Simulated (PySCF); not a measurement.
Lewis adducts of Ga(H)3. All species are isolated molecules in the gas phase. One relaxed conformer stands for each flexible species; it need not be the lowest. Strings in code marks are SMILES.

The numbers are results of PBE0-D3(BJ)/def2-TZVP // PBE0-D3(BJ)/def2-SVP in PySCF 2.14.0, not measurements. Excitations are Tamm–Dancoff values on a coarser integration grid. The basis has no diffuse functions, so Rydberg states are missing or too high.

```json
[
 {"species": "adduct with H2O ([Ga(H)3(H2O)])", "S1–T1 gap (TDA) (eV)": "0.32", "S1 oscillator strength": "0.002"},
 {"species": "adduct with N(CH3)3 ([Ga(H)3(N(CH3)3)])", "S1–T1 gap (TDA) (eV)": "0.44", "S1 oscillator strength": "0.013"},
 {"species": "adduct with CO ([Ga(H)3(CO)])", "S1–T1 gap (TDA) (eV)": "–", "S1 oscillator strength": "0.000"},
 {"species": "adduct with pyridine", "S1–T1 gap (TDA) (eV)": "0.37", "S1 oscillator strength": "0.050"},
 {"species": "free base pyridine (`n1ccccc1`)", "S1–T1 gap (TDA) (eV)": "(withheld)", "S1 oscillator strength": "0.005"},
 {"species": "adduct with NCH", "S1–T1 gap (TDA) (eV)": "–", "S1 oscillator strength": "0.000"},
 {"species": "free base NCH (`N#C`)", "S1–T1 gap (TDA) (eV)": "–", "S1 oscillator strength": "0.000"},
 {"species": "adduct with CH3CN ([Ga(H)3(CH3CN)])", "S1–T1 gap (TDA) (eV)": "–", "S1 oscillator strength": "(withheld)"},
 {"species": "free base CH3CN", "S1–T1 gap (TDA) (eV)": "(withheld)", "S1 oscillator strength": "0.000"},
 {"species": "free base H2S (`S`)", "S1–T1 gap (TDA) (eV)": "–", "S1 oscillator strength": "–"},
 {"species": "adduct with S(CH3)2", "S1–T1 gap (TDA) (eV)": "0.58", "S1 oscillator strength": "(withheld)"},
 {"species": "free base S(CH3)2 (`CSC`)", "S1–T1 gap (TDA) (eV)": "0.59", "S1 oscillator strength": "0.000"}
]
```

Task: Complete the blanks.

Result: 
- free base pyridine (`n1ccccc1`), S1–T1 gap (TDA) (eV): 0.76
- adduct with CH3CN ([Ga(H)3(CH3CN)]), S1 oscillator strength: 0.000
- free base CH3CN, S1–T1 gap (TDA) (eV): 1.50
- adduct with S(CH3)2, S1 oscillator strength: 0.002
